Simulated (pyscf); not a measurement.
`[OH][Ti]([F])([F])[F]` + `[H][H]` → `[OH2]` + `[F][TiH]([F])[F]`, a four-centre exchange (singlet surface; O–Ti, H–H broken, H–O, H–Ti formed). PySCF, gas phase, ωB97X-D3(BJ)/def2-SVP geometries. Energies in kJ/mol from the separated reactants.

Small-basis levels: PySCF, no dispersion term, spherical d functions. 

### Question
In single points B3LYP/LANL2DZ puts the saddle at 196.9 kJ/mol and the reaction energy at +203.2 kJ/mol. Should these be trusted to within a few kcal/mol? Compare with ωB97M-D3(BJ)/def2-TZVP.

### Answer
ωB97M-D3(BJ)/def2-TZVP gives ΔE‡ = 154.5 kJ/mol and ΔE = +134.5 kJ/mol. B3LYP/LANL2DZ lies 42.4 kJ/mol over it in the barrier and 68.7 kJ/mol over it in the reaction energy, so on this step it does not hold to within 12.6 kJ/mol. At B3LYP/LANL2DZ the saddle geometry lies under the separated products. That alone doesn't rule out a barrier, since the path leads to a bound adduct and not straight to separated products. ωB97M-D3(BJ)/def2-TZVP has limits of its own. On the product side the descent ends in an adduct with a O–Ti contact, 64.2 kJ/mol under the separated species and 75.0 kJ/mol under the saddle at ωB97X-D3(BJ)/def2-TZVP. What is counted as broken (O–Ti) persists as a longer contact in the product adduct; parting that adduct is a step of its own. At the saddle there is also a short H–Ti contact that neither side keeps. One saddle was located; it need not be the lowest between these sides.
